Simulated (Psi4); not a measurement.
Here is a job for Psi4.
```
memory 2 GB

molecule {
0 2
C     1.17191809   -0.13861492    0.23335589
C    -0.34359491   -0.31108949    0.15398349
O    -1.03045264    0.58901072   -0.50055513
H     1.62084732   -0.94877495    0.80144225
H     1.59524001   -0.12379096   -0.76860675
H     1.41159131    0.81016619    0.70845745
H    -0.76636098   -0.42127018    1.18828914
H    -0.58763560   -1.33018941   -0.24917730
}

set {
  basis aug-cc-pvdz
  reference uks
}

energy('r2scan')
print_variables()
```

**Question.** What does this run give for the number of basis functions, dipole moment, nuclear repulsion energy?

**Answer.** 
```
Quantity                        Value
-------------------------  ----------
number of basis functions         114
dipole moment                  2.11 D
nuclear repulsion energy   75.1043 Eh
```

The dipole moment belongs to the state on which the SCF converged, which isn't shown to be the lowest. The other two values follow from the basis set and the geometry alone.

**Question.** Roughly what does it cost on one core?

**Answer.** about 50 core-seconds (a rough figure).
